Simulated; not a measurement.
# Volume per atom (Å³)

A. Lu (hcp, P6₃/mmc)
B. Hf (hcp, P6₃/mmc)

Plane-wave PAW calculations with the program, its default PAW set. Each column's cells are at rest at that level. Cells are local rest points, mostly with their start's symmetry.

```csv
cell,PBE,r2SCAN (own geometry)
A,29.19,___
B,22.55,22.36
```

**Question.** Complete the blanks.

**Answer.** 
- A, r2SCAN (own geometry): 29.09
